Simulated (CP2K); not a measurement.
# SiH2Cl− (SMILES [SiH2-]Cl): GFN2-xTB

Aim: the energy change on altering one bond length of SiH2Cl− at GFN2-xTB, from 2 runs. 

The calculation is run with CP2K 2026.2.

## (1) Starting point

SiH2Cl−: 4 atoms, total charge -1, spin state singlet. As SMILES, `[SiH2-]Cl`. The shape is that of a GFN2-xTB optimisation.

Bond lengths: Si1–Cl2 2.290 Å, Si1–H3 1.492 Å, Si1–H4 1.493 Å. Angles: Cl2–Si1–H3 95.2°, Cl2–Si1–H4 94.9°, H3–Si1–H4 98.8°.

## (2) Energy and forces at GFN2-xTB

run.inp reads:

```
&GLOBAL
   PROJECT run
   RUN_TYPE ENERGY_FORCE
   PRINT_LEVEL MEDIUM
&END GLOBAL

&FORCE_EVAL
   METHOD QS
   &DFT
      CHARGE -1
      MULTIPLICITY 1
      &QS
         METHOD XTB
         EPS_DEFAULT 1.0E-10
         &XTB
            GFN_TYPE TBLITE
            &TBLITE
               METHOD GFN2
            &END TBLITE
            CHECK_ATOMIC_CHARGES F
         &END XTB
      &END QS
      &POISSON
         PERIODIC NONE
         POISSON_SOLVER ANALYTIC
      &END POISSON
      &SCF
         SCF_GUESS ATOMIC
         EPS_SCF 1.0E-06
         MAX_SCF 150
         ADDED_MOS 4
         &DIAGONALIZATION
            ALGORITHM STANDARD
         &END DIAGONALIZATION
         &MIXING
            METHOD DIRECT_P_MIXING
            ALPHA 0.4
         &END MIXING
         &SMEAR ON
            METHOD FERMI_DIRAC
            ELECTRONIC_TEMPERATURE [K] 300
         &END SMEAR
      &END SCF
      &PRINT
         &MOMENTS
            PERIODIC F
            REFERENCE COM
            MAX_MOMENT 1
         &END MOMENTS
         &MO ON
            ENERGIES T
            OCCUPATION_NUMBERS T
            NDIGITS 6
            &EACH
               QS_SCF 0
            &END EACH
            ADD_LAST NUMERIC
         &END MO
         &HIRSHFELD OFF
         &END HIRSHFELD
      &END PRINT
   &END DFT
   &SUBSYS
      &CELL
         ABC [angstrom] 14.6 13.6 14
         PERIODIC NONE
      &END CELL
      &COORD
         Si    -0.487890     0.431230     0.253920
         Cl     1.672110    -0.122480     0.774530
         H     -0.971070    -0.977580     0.165380
         H     -0.213160     0.668840    -1.193830
      &END COORD
      &TOPOLOGY
         &CENTER_COORDINATES
         &END CENTER_COORDINATES
      &END TOPOLOGY
   &END SUBSYS
   &PRINT
      &FORCES ON
      &END FORCES
   &END PRINT
&END FORCE_EVAL
```

Command:

```sh
OMP_NUM_THREADS=1 cp2k.psmp -i run.inp > run.out 2>&1
```

Standard output, cut to the lines that bear on the results:

```text
CP2K| version string:                                       CP2K version 2026.2
[...]
 GLOBAL| Method name                                                        CP2K
[...]
 GLOBAL| Run type                                                   ENERGY_FORCE
[...]
                             - Atoms:                                          4
[...]
                             - Spherical basis functions:                     20
[...]
 Number of electrons:                                                         14
[...]
  *** SCF run converged in    13 steps ***
[...]
  Fermi energy:                                                -0.01198176458644
[...]
 TB_DIPOLE| Moment [Debye]         -1.67950803       1.67836945       1.10924573
 TB_DIPOLE| Derivative [a.u.]       0.00000000       0.00000000       0.00000000
[...]
 ENERGY| Total FORCE_EVAL ( QS ) energy [hartree]             -7.482061273486237
 FORCES| Atomic forces [hartree/bohr]
 FORCES|   Atom     x               y               z               |f|
 FORCES|      1 -1.43014453E-04  6.03348135E-05 -4.12636351E-04   4.40865265E-04
 FORCES|      2  5.64184919E-05 -1.19439939E-04  4.20432064E-05   1.38623867E-04
 FORCES|      3  9.46025990E-05 -9.94027730E-05  2.11149252E-04   2.51822496E-04
 FORCES|      4 -8.00663797E-06  1.58507899E-04  1.59443893E-04   2.24969365E-04
 FORCES| Sum    -7.58941521E-18 -7.18283939E-18  3.45047341E-17
 FORCES| Total atomic force                                       3.60523104E-17
[...]
```

Wall time 0.95 s (1 thread of Intel Xeon 6975P-C (Granite Rapids), shared host); peak memory 0.18 GiB.

## (3) The distorted shape at the same level

qs.inp reads:

```
&GLOBAL
    PROJECT qs
    RUN_TYPE ENERGY_FORCE
    PRINT_LEVEL MEDIUM
&END GLOBAL

&FORCE_EVAL
    METHOD QUICKSTEP
    &DFT
        CHARGE -1
        # Quickstep
        &QS
            METHOD XTB
            EPS_DEFAULT 1.0E-10
            &XTB
                GFN_TYPE TBLITE
                &TBLITE
                    METHOD GFN2
                &END TBLITE
                CHECK_ATOMIC_CHARGES F
            &END XTB
        &END QS
        &POISSON
            PERIODIC NONE
            POISSON_SOLVER ANALYTIC
        &END POISSON
        &SCF
            SCF_GUESS ATOMIC
            EPS_SCF 1.0E-06
            MAX_SCF 150
            ADDED_MOS 4
            &DIAGONALIZATION
                ALGORITHM STANDARD
            &END DIAGONALIZATION
            &MIXING
                METHOD DIRECT_P_MIXING
                ALPHA 0.4
            &END MIXING
            &SMEAR ON
                METHOD FERMI_DIRAC
                ELECTRONIC_TEMPERATURE [K] 300
            &END SMEAR
        &END SCF
        &PRINT
            &MOMENTS
                PERIODIC F
                REFERENCE COM
                MAX_MOMENT 1
            &END MOMENTS
            &MO ON
                ENERGIES T
                OCCUPATION_NUMBERS T
                NDIGITS 6
                &EACH
                    QS_SCF 0
                &END EACH
                ADD_LAST NUMERIC
            &END MO
            &HIRSHFELD OFF
            &END HIRSHFELD
        &END PRINT
    &END DFT
    &SUBSYS
        # vacuum box
        &CELL
            ABC 15.9 13.6 14.3
            PERIODIC NONE
        &END CELL
        &COORD
            Si    -1.783894     0.763457    -0.058447
            Cl     1.672110    -0.122480     0.774530
            H     -2.267074    -0.645353    -0.146987
            H     -1.509164     1.001067    -1.506197
        &END COORD
        &TOPOLOGY
            &CENTER_COORDINATES
            &END CENTER_COORDINATES
        &END TOPOLOGY
    &END SUBSYS
    # extra output
    &PRINT
        &FORCES ON
        &END FORCES
    &END PRINT
&END FORCE_EVAL
```

Command:

```sh
OMP_NUM_THREADS=1 cp2k.psmp -i qs.inp -o qs.out
```

Standard output, cut to the lines that bear on the results:

```text
CP2K| version string:                                       CP2K version 2026.2
[...]
 GLOBAL| Method name                                                        CP2K
[...]
 GLOBAL| Run type                                                   ENERGY_FORCE
[...]
                             - Atoms:                                          4
[...]
                             - Spherical basis functions:                     20
[...]
 Number of electrons:                                                         14
[...]
  *** SCF run converged in    12 steps ***
[...]
  Fermi energy:                                                -0.13162199666463
[...]
 TB_DIPOLE| Moment [Debye]         -7.34678629       2.65025923      -0.84079558
 TB_DIPOLE| Derivative [a.u.]       0.00000000       0.00000000       0.00000000
[...]
 ENERGY| Total FORCE_EVAL ( QS ) energy [hartree]             -7.465343995201589
 FORCES| Atomic forces [hartree/bohr]
 FORCES|   Atom     x               y               z               |f|
 FORCES|      1  2.23646854E-03 -5.51697333E-05  8.53756747E-04   2.39452204E-03
 FORCES|      2 -3.56309499E-03  6.56161054E-04 -1.15429103E-03   3.80244409E-03
 FORCES|      3  1.58685008E-03  1.64044481E-03 -1.55022351E-03   2.75904790E-03
 FORCES|      4 -2.60223631E-04 -2.24143613E-03  1.85075779E-03   2.91839968E-03
 FORCES| Sum     1.32814766E-17 -1.04083409E-17 -1.75640752E-17
 FORCES| Total atomic force                                       2.43562706E-17
[...]
```

Run time: 0.86 s. Hardware: 1 thread of Intel Xeon 6975P-C (Granite Rapids), shared host; peak memory 0.18 GiB.

## (4) Outcome

Level: GFN2-xTB.

| quantity | value |
| --- | --- |
| first shape: total energy | -7.48206 Eh |
| first shape: HOMO energy | -2.73 eV |
| first shape: LUMO energy | 0.59 eV |
| first shape: HOMO–LUMO gap | 3.32 eV |
| first shape: largest force on an atom | 0.023 eV/Å |
| distorted shape: total energy | -7.46534 Eh |
| distorted shape: HOMO energy | -4.90 eV |
| distorted shape: LUMO energy | -2.67 eV |
| distorted shape: HOMO–LUMO gap | 2.23 eV |
| distorted shape: largest force on an atom | 0.196 eV/Å |
| energy change with the Si1–Cl2 bond stretched from 2.290 to 3.664 Å | 0.455 eV |

**Reading.** With the Si1–Cl2 bond stretched from 2.290 to 3.664 Å the energy rises by 0.45 eV (10.5 kcal/mol). Mulliken charges (first shape) run from -0.72 on Cl2 to +0.18 on Si1.
